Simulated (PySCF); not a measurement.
# SiO under other conditions

One physical setting of the base script is moved in each run, with the edits that it forces.

Computed with PySCF 2.14.0. Level: method and basis as typed in the scripts.

3 further runs of the same task are left out: 1 for a known fault of the program, 2 that didn't finish.

## 1. Where the work starts

SiO: 2 atoms, charge 0, spin multiplicity 1.

Bond lengths: Si1–O2 1.621 Å.

## 2. Base script

Input file input.py:

```python
from pyscf import gto, scf, cc

mol = gto.M(
    atom='Si 0 0 0; O 0 0 1.621',
    basis='crenbl',
    ecp={'Si': 'crenbl', 'O': 'crenbl'},
    charge=0,
    spin=0,
    verbose=4,
)
mf = scf.RHF(mol)
mf.kernel()
mycc = cc.CCSD(mf)
mycc.kernel()
mycc.ccsd_t()
mf.dip_moment()
print('orbital energies (hartree):', mf.mo_energy[..., max(0, mol.nelec[1]-3):mol.nelec[0]+3].round(4))
```

Launch:

```bash
$ OMP_NUM_THREADS=1 python input.py
```

Its log is not repeated here.

Base result: E(SCF) = -19.412211 Eh, 9 cycles, E(CCSD) − E(SCF) = -0.21365 Eh, (T) = -0.01444 Eh, μ = 4.40 D (of the SCF density).

The bond length is a typed value, not an optimised one.

## 3. Bond 1.734 Å

Edit 1 changes bond length: 1.621 Å → 1.734 Å.

Changes to input.py since step 2:

```diff
@@ -3,3 +3,3 @@
 mol = gto.M(
-    atom='Si 0 0 0; O 0 0 1.621',
+    atom='Si 0 0 0; O 0 0 1.734',
     basis='crenbl',
```

Launch:

```bash
$ OMP_NUM_THREADS=1 python input.py
```

Output:

```text
PySCF version 2.14.0

[INPUT] verbose = 4
[INPUT] num. atoms = 2
[INPUT] num. electrons = 10
[INPUT] charge = 0
[INPUT] spin (= nelec alpha-beta = 2S) = 0
[INPUT] symmetry False subgroup None
[INPUT] Mole.unit = angstrom
[INPUT] Symbol           X                Y                Z      unit          X                Y                Z       unit  Magmom
[INPUT]  1 Si     0.000000000000   0.000000000000   0.000000000000 AA    0.000000000000   0.000000000000   0.000000000000 Bohr   0.0
[INPUT]  2 O      0.000000000000   0.000000000000   1.734000000000 AA    0.000000000000   0.000000000000   3.276785099996 Bohr   0.0

nuclear repulsion = 7.32425205425606
number of shells = 16
number of NR pGTOs = 32
number of NR cGTOs = 32
basis = crenbl
ecp = {'Si': 'crenbl', 'O': 'crenbl'}

******** <class 'pyscf.scf.hf.RHF'> ********
method = RHF
initial guess = minao
damping factor = 0
level_shift factor = 0
DIIS = <class 'pyscf.scf.diis.CDIIS'>
diis_start_cycle = 1
diis_space = 8
diis_damp = 0
SCF conv_tol = 1e-09
SCF conv_tol_grad = None
SCF max_cycles = 50
direct_scf = True
direct_scf_tol = 1e-13
Set gradient conv threshold to 3.16228e-05
Initial guess from minao.
init E= -10.8445439932567
  HOMO = -0.348569176879651  LUMO = -0.0392319863263626  gap/eV = 8.41749
cycle= 1 E= -19.1672255111745  delta_E= -8.32  |g|= 0.931  |ddm|= 1.82
  HOMO = -0.221750555776206  LUMO = 0.0328699342136182  gap/eV = 6.92858
cycle= 2 E= -18.6197232889642  delta_E= 0.548  |g|= 1.78  |ddm|= 1.74
  HOMO = -0.413865446386826  LUMO = -0.00396850394251218  gap/eV = 11.15386
cycle= 3 E= -19.3871458089821  delta_E= -0.767  |g|= 0.0623  |ddm|=  1.2
  HOMO = -0.42687391387254  LUMO = 0.0125475127754374  gap/eV = 11.95727
cycle= 4 E= -19.3887248102927  delta_E= -0.00158  |g|= 0.0101  |ddm|= 0.0976
  HOMO = -0.425654873062127  LUMO = 0.0149717102558542  gap/eV = 11.99006
cycle= 5 E= -19.3888148098917  delta_E= -9e-05  |g|= 0.00409  |ddm|= 0.0269
  HOMO = -0.425308897355232  LUMO = 0.0144123471649853  gap/eV = 11.96542
cycle= 6 E= -19.3888327287996  delta_E= -1.79e-05  |g|= 0.0023  |ddm|= 0.0105
  HOMO = -0.424477529231231  LUMO = 0.0144900461667523  gap/eV = 11.94492
cycle= 7 E= -19.3888382886637  delta_E= -5.56e-06  |g|= 0.000323  |ddm|= 0.00799
  HOMO = -0.424361090695208  LUMO = 0.014504043824588  gap/eV = 11.94213
cycle= 8 E= -19.3888384014472  delta_E= -1.13e-07  |g|= 2.54e-05  |ddm|= 0.00116
  HOMO = -0.42435381542481  LUMO = 0.0144978471976375  gap/eV = 11.94176
cycle= 9 E= -19.3888384018679  delta_E= -4.21e-10  |g|= 3.6e-06  |ddm|= 5.76e-05
  HOMO = -0.424353533473182  LUMO = 0.0144982180908192  gap/eV = 11.94176
Extra cycle  E= -19.3888384018748  delta_E= -6.9e-12  |g|= 3.59e-06  |ddm|= 6.81e-06
converged SCF energy = -19.3888384018748

******** <class 'pyscf.cc.ccsd.CCSD'> ********
CC2 = 0
CCSD nocc = 5, nmo = 32
max_cycle = 50
direct = 0
conv_tol = 1e-07
conv_tol_normt = 1e-05
diis_space = 6
diis_start_cycle = 0
diis_start_energy_diff = 1e+09
Init t2, MP2 energy = -19.6297115417992  E_corr(MP2) -0.240873139924467
Init E_corr(CCSD) = -0.240873139928249
cycle = 1  E_corr(CCSD) = -0.19071243215836  dE = 0.0501607078  norm(t1,t2) = 0.171814
cycle = 2  E_corr(CCSD) = -0.23525782870045  dE = -0.0445453965  norm(t1,t2) = 0.119373
cycle = 3  E_corr(CCSD) = -0.221740309226158  dE = 0.0135175195  norm(t1,t2) = 0.107973
cycle = 4  E_corr(CCSD) = -0.222268877605874  dE = -0.00052856838  norm(t1,t2) = 0.0157481
cycle = 5  E_corr(CCSD) = -0.223691854650488  dE = -0.00142297704  norm(t1,t2) = 0.00564504
cycle = 6  E_corr(CCSD) = -0.223605752902949  dE = 8.61017475e-05  norm(t1,t2) = 0.001296
cycle = 7  E_corr(CCSD) = -0.223506942369925  dE = 9.8810533e-05  norm(t1,t2) = 0.000814261
cycle = 8  E_corr(CCSD) = -0.223502844853187  dE = 4.09751674e-06  norm(t1,t2) = 0.000115211
cycle = 9  E_corr(CCSD) = -0.22349657954154  dE = 6.26531165e-06  norm(t1,t2) = 6.03773e-05
cycle = 10  E_corr(CCSD) = -0.223497920254322  dE = -1.34071278e-06  norm(t1,t2) = 1.68076e-05
cycle = 11  E_corr(CCSD) = -0.223497702403622  dE = 2.178507e-07  norm(t1,t2) = 3.5345e-06
cycle = 12  E_corr(CCSD) = -0.223497954039292  dE = -2.5163567e-07  norm(t1,t2) = 1.28162e-06
cycle = 13  E_corr(CCSD) = -0.223497958947988  dE = -4.90869556e-09  norm(t1,t2) = 5.42111e-07
CCSD converged
E(CCSD) = -19.61233636082275  E_corr = -0.2234979589479877
CCSD(T) correction = -0.0179168053227781
Dipole moment(X, Y, Z, Debye):  0.00000, -0.00000, -4.88697
orbital energies (hartree): [-0.4286 -0.4286 -0.4244  0.0145  0.0145  0.1347]
```

Run time: 0.95 s. Hardware: 1 thread of Arm Neoverse V2, shared host.

This run: E(SCF) = -19.388838 Eh (+0.6360 eV from the base), 9 cycles, E(CCSD) − E(SCF) = -0.22350 Eh, (T) = -0.01792 Eh, μ = 4.89 D (of the SCF density).

## 4. PCM, ε = 20.5

Edit 2 changes solvent: none (gas phase) → PCM, ε = 20.5; step after the SCF: ccsd(t) → analyze.

Changes to input.py since step 2:

```diff
@@ -1,2 +1,2 @@
-from pyscf import gto, scf, cc
+from pyscf import gto, scf, solvent
 
@@ -11,6 +11,6 @@
 mf = scf.RHF(mol)
+mf = solvent.PCM(mf)
+mf.with_solvent.eps = 20.5
 mf.kernel()
-mycc = cc.CCSD(mf)
-mycc.kernel()
-mycc.ccsd_t()
+mf.mulliken_pop()
 mf.dip_moment()
```

Launch:

```bash
$ OMP_NUM_THREADS=1 python input.py
```

Output:

```text
[... 11 set-up lines left out, the same as in an earlier log ...]
[INPUT]  2 O      0.000000000000   0.000000000000   1.621000000000 AA    0.000000000000   0.000000000000   3.063246047920 Bohr   0.0
[... 1 set-up line left out, the same as in an earlier log ...]
nuclear repulsion = 7.83482607161012
[... 6 set-up lines left out, the same as in an earlier log ...]
******** <class 'pyscf.solvent._attach_solvent.PCMRHF'> ********
method = PCMRHF
[... 12 set-up lines left out, the same as in an earlier log ...]
******** <class 'pyscf.solvent.pcm.PCM'> (In testing) ********
[... 1 set-up line left out, the same as in an earlier log ...]
WARN: PCM is an experimental feature. It is still in testing.
Features and APIs may be changed in the future.
[... 1 set-up line left out, the same as in an earlier log ...]
lebedev_order = 29 (302 grids per sphere)
eps = 20.5
frozen = False
[... 2 set-up lines left out, the same as in an earlier log ...]
PCM E_diel = -0.000491597248036973
Solvent Energy = -0.000491597248036973
init E= -10.9001960424091
  HOMO = -0.329479147152503  LUMO = -0.0188339903306866  gap/eV = 8.45309
PCM E_diel = -0.0568543207922867
Solvent Energy = -0.0568543207922867
cycle= 1 E= -19.283476751979  delta_E= -8.38  |g|= 0.844  |ddm|= 1.87
  HOMO = -0.303974842123263  LUMO = 0.0413610352093824  gap/eV = 9.39707
PCM E_diel = -0.00364990300928433
Solvent Energy = -0.00364990300928433
cycle= 2 E= -19.2612398344794  delta_E= 0.0222  |g|= 0.912  |ddm|= 1.09
  HOMO = -0.435111291616578  LUMO = 0.0269861458552225  gap/eV = 12.57431
PCM E_diel = -0.0257195625153537
Solvent Energy = -0.0257195625153537
cycle= 3 E= -19.4315455425051  delta_E= -0.17  |g|= 0.0497  |ddm|= 0.548
  HOMO = -0.430710245465836  LUMO = 0.0375198503630488  gap/eV = 12.74119
PCM E_diel = -0.0243610334500806
Solvent Energy = -0.0243610334500806
cycle= 4 E= -19.4322175475144  delta_E= -0.000672  |g|= 0.00511  |ddm|= 0.0565
  HOMO = -0.430403944129599  LUMO = 0.0382849280071839  gap/eV = 12.75367
PCM E_diel = -0.0244668062817823
Solvent Energy = -0.0244668062817823
cycle= 5 E= -19.4322381502842  delta_E= -2.06e-05  |g|= 0.00114  |ddm|= 0.0169
  HOMO = -0.430505363604667  LUMO = 0.0381296632631574  gap/eV = 12.75221
PCM E_diel = -0.0244830711983571
Solvent Energy = -0.0244830711983571
cycle= 6 E= -19.4322390486564  delta_E= -8.98e-07  |g|= 0.00042  |ddm|= 0.00355
  HOMO = -0.430419021784945  LUMO = 0.0381598934577258  gap/eV = 12.75068
PCM E_diel = -0.0244833675007207
Solvent Energy = -0.0244833675007207
cycle= 7 E= -19.4322391912258  delta_E= -1.43e-07  |g|= 0.000106  |ddm|= 0.00124
  HOMO = -0.430391027208938  LUMO = 0.0381572033425434  gap/eV = 12.74985
PCM E_diel = -0.024485281911879
Solvent Energy = -0.024485281911879
cycle= 8 E= -19.4322392047273  delta_E= -1.35e-08  |g|= 8.33e-06  |ddm|= 0.000377
  HOMO = -0.430390511357119  LUMO = 0.0381562134268875  gap/eV = 12.74981
PCM E_diel = -0.0244850290158844
Solvent Energy = -0.0244850290158844
cycle= 9 E= -19.4322392047628  delta_E= -3.55e-11  |g|= 1.09e-06  |ddm|= 1.75e-05
  HOMO = -0.430390649803184  LUMO = 0.0381561659996123  gap/eV = 12.74981
PCM E_diel = -0.0244850359801341
Solvent Energy = -0.0244850359801341
Extra cycle  E= -19.432239204763  delta_E= -2.06e-13  |g|= 7.62e-07  |ddm|= 2.04e-06
converged SCF energy = -19.432239204763
 ** Mulliken pop  **
pop of  0 Si 3s          -0.00002
pop of  0 Si 4s          -0.18487
pop of  0 Si 5s           1.26811
pop of  0 Si 6s           0.79839
pop of  0 Si 3px         -0.00009
pop of  0 Si 3py         -0.00009
pop of  0 Si 3pz         -0.00045
pop of  0 Si 4px         -0.00140
pop of  0 Si 4py         -0.00140
pop of  0 Si 4pz         -0.00396
pop of  0 Si 5px          0.15401
pop of  0 Si 5py          0.15401
pop of  0 Si 5pz          0.47945
pop of  0 Si 6px          0.11763
pop of  0 Si 6py          0.11763
pop of  0 Si 6pz          0.08062
pop of  1 O 2s           -0.05636
pop of  1 O 3s            0.95070
pop of  1 O 4s            0.53942
pop of  1 O 5s            0.53001
pop of  1 O 2px           0.02553
pop of  1 O 2py           0.02553
pop of  1 O 2pz           0.02636
pop of  1 O 3px           0.27251
pop of  1 O 3py           0.27251
pop of  1 O 3pz           0.27559
pop of  1 O 4px           0.69932
pop of  1 O 4py           0.69932
pop of  1 O 4pz           0.75848
pop of  1 O 5px           0.73249
pop of  1 O 5py           0.73249
pop of  1 O 5pz           0.53852
 ** Mulliken atomic charges  **
charge of    0Si =      1.02239
charge of    1O =     -1.02239
Dipole moment(X, Y, Z, Debye):  0.00000, -0.00000, -5.65002
orbital energies (hartree): [-0.4651 -0.4651 -0.4304  0.0382  0.0382  0.1495]
```

It took 1.1 s on 1 thread of Arm Neoverse V2, shared host.

Result: E(SCF) = -19.432239 Eh (-0.5450 eV from the base), 9 cycles, μ = 5.65 D.

## 5. Bond 1.508 Å

Edit 3 changes bond length: 1.621 Å → 1.508 Å.

Changes to input.py since step 2:

```diff
@@ -3,3 +3,3 @@
 mol = gto.M(
-    atom='Si 0 0 0; O 0 0 1.621',
+    atom='Si 0 0 0; O 0 0 1.508',
     basis='crenbl',
```

Launch:

```bash
$ OMP_NUM_THREADS=1 python input.py
```

Output:

```text
[... 11 set-up lines left out, the same as in an earlier log ...]
[INPUT]  2 O      0.000000000000   0.000000000000   1.508000000000 AA    0.000000000000   0.000000000000   2.849706995844 Bohr   0.0
[... 1 set-up line left out, the same as in an earlier log ...]
nuclear repulsion = 8.42191847618037
[... 22 set-up lines left out, the same as in an earlier log ...]
init E= -10.937973565624
  HOMO = -0.338209120097776  LUMO = -0.0236533751461633  gap/eV = 8.55950
cycle= 1 E= -19.257451799163  delta_E= -8.32  |g|= 0.845  |ddm|= 1.92
  HOMO = -0.293794618453957  LUMO = 0.0500640113540649  gap/eV = 9.35687
cycle= 2 E= -19.1762238373889  delta_E= 0.0812  |g|= 1.06  |ddm|= 1.27
  HOMO = -0.438436990369933  LUMO = 0.0306855251005591  gap/eV = 12.76547
cycle= 3 E= -19.4171743831842  delta_E= -0.241  |g|= 0.0475  |ddm|= 0.708
  HOMO = -0.435572864306602  LUMO = 0.042277822299416  gap/eV = 13.00298
cycle= 4 E= -19.4179024252086  delta_E= -0.000728  |g|= 0.00686  |ddm|= 0.056
  HOMO = -0.435616392592606  LUMO = 0.0430277134018987  gap/eV = 13.02457
cycle= 5 E= -19.4179269664778  delta_E= -2.45e-05  |g|= 0.00111  |ddm|= 0.0162
  HOMO = -0.436022155362454  LUMO = 0.0427889424436188  gap/eV = 13.02911
cycle= 6 E= -19.4179277595459  delta_E= -7.93e-07  |g|= 0.000321  |ddm|= 0.00216
  HOMO = -0.436038135657827  LUMO = 0.0428389854052979  gap/eV = 13.03091
cycle= 7 E= -19.417927846804  delta_E= -8.73e-08  |g|= 0.000121  |ddm|= 0.000741
  HOMO = -0.436058470500041  LUMO = 0.0428389809478062  gap/eV = 13.03146
cycle= 8 E= -19.417927856333  delta_E= -9.53e-09  |g|= 6.44e-06  |ddm|= 0.000388
  HOMO = -0.436059546813866  LUMO = 0.0428384801568822  gap/eV = 13.03148
cycle= 9 E= -19.4179278563714  delta_E= -3.83e-11  |g|= 4.6e-07  |ddm|= 2.79e-05
  HOMO = -0.43605964573  LUMO = 0.0428384687683271  gap/eV = 13.03148
Extra cycle  E= -19.4179278563715  delta_E= -7.82e-14  |g|= 1.94e-07  |ddm|= 1.05e-06
converged SCF energy = -19.4179278563715

******** <class 'pyscf.cc.ccsd.CCSD'> ********
CC2 = 0
CCSD nocc = 5, nmo = 32
max_cycle = 50
direct = 0
conv_tol = 1e-07
conv_tol_normt = 1e-05
diis_space = 6
diis_start_cycle = 0
diis_start_energy_diff = 1e+09
Init t2, MP2 energy = -19.6288038216558  E_corr(MP2) -0.210875965284307
Init E_corr(CCSD) = -0.210875965284325
cycle = 1  E_corr(CCSD) = -0.185094264006735  dE = 0.0257817013  norm(t1,t2) = 0.106317
cycle = 2  E_corr(CCSD) = -0.20623702379657  dE = -0.0211427598  norm(t1,t2) = 0.0521396
cycle = 3  E_corr(CCSD) = -0.20211318786755  dE = 0.00412383593  norm(t1,t2) = 0.0350128
cycle = 4  E_corr(CCSD) = -0.203523407075099  dE = -0.00141021921  norm(t1,t2) = 0.00741727
cycle = 5  E_corr(CCSD) = -0.203963781472255  dE = -0.000440374397  norm(t1,t2) = 0.00166017
cycle = 6  E_corr(CCSD) = -0.203846962716693  dE = 0.000116818756  norm(t1,t2) = 0.000538393
cycle = 7  E_corr(CCSD) = -0.203816788677342  dE = 3.01740394e-05  norm(t1,t2) = 0.000147045
cycle = 8  E_corr(CCSD) = -0.203820643024458  dE = -3.85434712e-06  norm(t1,t2) = 6.52684e-05
cycle = 9  E_corr(CCSD) = -0.203815442069165  dE = 5.20095529e-06  norm(t1,t2) = 2.64097e-05
cycle = 10  E_corr(CCSD) = -0.203815460789941  dE = -1.87207757e-08  norm(t1,t2) = 6.06175e-06
CCSD converged
E(CCSD) = -19.6217433171614  E_corr = -0.2038154607899412
CCSD(T) correction = -0.0116776379519561
Dipole moment(X, Y, Z, Debye):  0.00000, -0.00000, -3.90144
orbital energies (hartree): [-0.4783 -0.4783 -0.4361  0.0428  0.0428  0.1503]
```

It took 0.93 s on 1 thread of Arm Neoverse V2, shared host.

Outcome: E(SCF) = -19.417928 Eh (-0.1556 eV from the base), 9 cycles, E(CCSD) − E(SCF) = -0.20382 Eh, (T) = -0.01168 Eh, μ = 3.90 D (of the SCF density).

## 6. Electric field 0.005 a.u.

Edit 4 changes electric field: none → 0.005 a.u.

Changes to input.py since step 2:

```diff
@@ -11,2 +11,7 @@
 mf = scf.RHF(mol)
+field = 0.005  # electric field along z, atomic units
+h = mf.get_hcore() + field*mol.intor('int1e_r')[2]
+mf.get_hcore = lambda *args: h
+e_nuc = mol.energy_nuc() - field*mol.atom_charges() @ mol.atom_coords()[:, 2]
+mf.energy_nuc = lambda *args: e_nuc
 mf.kernel()
```

Launch:

```bash
$ OMP_NUM_THREADS=1 python input.py
```

Output:

```text
[... 36 set-up lines left out, the same as in an earlier log ...]
init E= -10.9002009839861
  HOMO = -0.342722439644297  LUMO = -0.0320389922165063  gap/eV = 8.45413
cycle= 1 E= -19.2214647462588  delta_E= -8.32  |g|= 0.871  |ddm|= 1.87
  HOMO = -0.258232688213735  LUMO = 0.0420320422424296  gap/eV = 8.17062
cycle= 2 E= -18.9775335971375  delta_E= 0.244  |g|= 1.37  |ddm|= 1.48
  HOMO = -0.432330834174449  LUMO = 0.0145778739884677  gap/eV = 12.16101
cycle= 3 E= -19.4029520572502  delta_E= -0.425  |g|= 0.0524  |ddm|= 0.932
  HOMO = -0.431242765298012  LUMO = 0.0286342567648519  gap/eV = 12.51389
cycle= 4 E= -19.4039277477944  delta_E= -0.000976  |g|= 0.0073  |ddm|= 0.0712
  HOMO = -0.43090386183368  LUMO = 0.0298701138874816  gap/eV = 12.53830
cycle= 5 E= -19.4039582300904  delta_E= -3.05e-05  |g|= 0.0011  |ddm|= 0.0199
  HOMO = -0.431150823772837  LUMO = 0.029538279247248  gap/eV = 12.53599
cycle= 6 E= -19.4039589044356  delta_E= -6.74e-07  |g|= 0.000352  |ddm|= 0.00309
  HOMO = -0.431098309324701  LUMO = 0.029560836164723  gap/eV = 12.53517
cycle= 7 E= -19.4039589651739  delta_E= -6.07e-08  |g|= 0.000105  |ddm|= 0.000688
  HOMO = -0.431069655595995  LUMO = 0.0295603979370301  gap/eV = 12.53438
cycle= 8 E= -19.4039589781347  delta_E= -1.3e-08  |g|= 2.34e-05  |ddm|= 0.000384
  HOMO = -0.431062920622801  LUMO = 0.029558757459211  gap/eV = 12.53415
cycle= 9 E= -19.4039589785428  delta_E= -4.08e-10  |g|= 1.03e-06  |ddm|= 6.84e-05
  HOMO = -0.431063033308904  LUMO = 0.0295588879228515  gap/eV = 12.53416
Extra cycle  E= -19.4039589785433  delta_E= -5.58e-13  |g|= 7.5e-07  |ddm|= 2.22e-06
converged SCF energy = -19.4039589785433

******** <class 'pyscf.cc.ccsd.CCSD'> ********
CC2 = 0
CCSD nocc = 5, nmo = 32
max_cycle = 50
direct = 0
conv_tol = 1e-07
conv_tol_normt = 1e-05
diis_space = 6
diis_start_cycle = 0
diis_start_energy_diff = 1e+09
Init t2, MP2 energy = -19.6332696704929  E_corr(MP2) -0.229310691949571
Init E_corr(CCSD) = -0.229310691949738
cycle = 1  E_corr(CCSD) = -0.189690949820221  dE = 0.0396197421  norm(t1,t2) = 0.139578
cycle = 2  E_corr(CCSD) = -0.222413848269516  dE = -0.0327228984  norm(t1,t2) = 0.0823698
cycle = 3  E_corr(CCSD) = -0.213902124954327  dE = 0.00851172332  norm(t1,t2) = 0.066371
cycle = 4  E_corr(CCSD) = -0.214889694146932  dE = -0.000987569193  norm(t1,t2) = 0.0109896
cycle = 5  E_corr(CCSD) = -0.215778705211756  dE = -0.000889011065  norm(t1,t2) = 0.00297165
cycle = 6  E_corr(CCSD) = -0.215651855263758  dE = 0.000126849948  norm(t1,t2) = 0.000837948
cycle = 7  E_corr(CCSD) = -0.215596433065082  dE = 5.54221987e-05  norm(t1,t2) = 0.000344138
cycle = 8  E_corr(CCSD) = -0.21559996946044  dE = -3.53639536e-06  norm(t1,t2) = 0.000111665
cycle = 9  E_corr(CCSD) = -0.215590714648804  dE = 9.25481164e-06  norm(t1,t2) = 4.86362e-05
cycle = 10  E_corr(CCSD) = -0.215592022845276  dE = -1.30819647e-06  norm(t1,t2) = 1.33673e-05
cycle = 11  E_corr(CCSD) = -0.215592164484819  dE = -1.41639543e-07  norm(t1,t2) = 2.72493e-06
cycle = 12  E_corr(CCSD) = -0.215592256939111  dE = -9.24542924e-08  norm(t1,t2) = 7.23628e-07
CCSD converged
E(CCSD) = -19.61955123548243  E_corr = -0.2155922569391112
CCSD(T) correction = -0.0149625508343447
Dipole moment(X, Y, Z, Debye):  0.00000,  0.00000, -3.99163
orbital energies (hartree): [-0.4456 -0.4456 -0.4311  0.0296  0.0296  0.1435]
```

It took 0.9 s on 1 thread of Arm Neoverse V2, shared host.

Result: E(SCF) = -19.403959 Eh (+0.2245 eV from the base), 9 cycles, E(CCSD) − E(SCF) = -0.21559 Eh, (T) = -0.01496 Eh, μ = 3.99 D (of the SCF density).

## 7. Side by side

| run | E(SCF) (hartree) | from base (eV) | cycles | gap (eV) | SCF dipole (D) | after the SCF |
| --- | --- | --- | --- | --- | --- | --- |
| base | -19.412211 | 0 | 9 | 12.54 | 4.40 | CCSD(T) correlation -6.207 eV |
| bond 1.734 Å | -19.388838 | +0.6360 | 9 | 11.94 | 4.89 | CCSD(T) correlation -6.569 eV |
| PCM, ε = 20.5 | -19.432239 | -0.5450 | 9 | 12.75 | 5.65 | n/a |
| bond 1.508 Å | -19.417928 | -0.1556 | 9 | 13.03 | 3.90 | CCSD(T) correlation -5.864 eV |
| electric field 0.005 a.u. | -19.403959 | +0.2245 | 9 | 12.54 | 3.99 | CCSD(T) correlation -6.274 eV |

**Reading.** The largest comparable shift of the SCF energy, +0.636 eV, comes with the run “bond 1.734 Å”. A continuum solvent with ε = 20.5 lowers the energy by 0.545 eV.
